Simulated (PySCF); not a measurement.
Gas-phase reaction: 5 SiH2 + 2 CH4 + 2 C4H6 (cyclic) = 5 vinylsilane

Computed with PySCF and rigid-rotor harmonic-oscillator thermochemistry at 1 bar. † marks an energy on the PBE0/def2-TZVP geometry and frequencies; other levels use their own. MP2 freezes the core. All species are closed-shell singlets. MP2 isn't extrapolated to the basis-set limit.

PBE0/def2-TZVP gives ΔH°(298 K) = -1041 kJ.

What do MP2/def2-SVP†, PBE/def2-TZVP†, MP2/def2-TZVPP† give?

MP2/def2-SVP†: -1031 kJ; PBE/def2-TZVP†: -1019 kJ; MP2/def2-TZVPP†: -1093 kJ. For scale, ΔH°(298 K) is -1041 kJ at this level, -1024 kJ at ωB97M-V/def2-TZVP†, and runs from -1132 to -756 kJ over the 20 levels computed († marks an energy on the PBE0/def2-TZVP geometry).
